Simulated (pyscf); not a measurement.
HN=SiH–Cl (SMILES N=[SiH]Cl) + HF (SMILES F) -> HN=SiH–Cl (SMILES N=[SiH]Cl) + HF (SMILES F) (four-centre exchange; singlet surface; H–N, F–H broken, H–N, F–H formed). Structures and frequencies: ωB97X-D3(BJ)/def2-SVP in PySCF. Correlated levels are frozen-core, on RHF or UHF. ΔMP2 is the change of the MP2 total energy from the triple- to the quadruple-zeta basis. Energies in kJ/mol from the separated reactants.

| level | barrier | reaction energy |
|---|---|---|
| r²SCAN/def2-TZVP | 109.4 | 0.0 |
| PBE0-D3(BJ)/def2-TZVP | 115.3 | 0.0 |
| M06-2X/def2-TZVP | 130.0 | 0.0 |
| MP2/def2-QZVPP | (withheld) | 0.0 |
| CCSD/def2-TZVPP | 155.3 | 0.0 |
| CCSD(T)/def2-TZVPP | 147.2 | 0.0 |
| CCSD(T)/def2-TZVPP + ΔMP2(QZVPP) | (withheld) | 0.0 |

Question: Some entries are withheld; supply them.

Answer: 
- MP2/def2-QZVPP, barrier: 138.3
- CCSD(T)/def2-TZVPP + ΔMP2(QZVPP), barrier: 143.8

Of the functionals in the table, M06-2X is closest to CCSD(T)/def2-TZVPP + ΔMP2(QZVPP) in the barrier (13.8 kJ/mol apart) and r²SCAN least close (34.4 kJ/mol); that level has limits of its own. On the reactant side the descent ends in a bound adduct, 54.3 kJ/mol under the separated species and 181.0 kJ/mol under the saddle at ωB97X-D3(BJ)/def2-TZVP. On the product side the descent ends in a bound adduct, 46.4 kJ/mol under the separated species and 173.2 kJ/mol under the saddle at ωB97X-D3(BJ)/def2-TZVP. At ωB97X-D3(BJ) the barrier from the zero used here is 126.7 kJ/mol. The same reactants have a lower exit, to HN=SiH–F + HCl (barrier +25.2 kJ/mol at ωB97M-D3(BJ), against +126.5 kJ/mol here). HN=SiH–Cl lies 110.3 kJ/mol over its isomer H₂N–Si:–Cl [singlet] (electronic energy, ωB97M-D3(BJ)). One saddle was located; it need not be the lowest between these sides. The CCSD(T) − MP2 part came from the unnamed code, without density fitting, on the same reference.
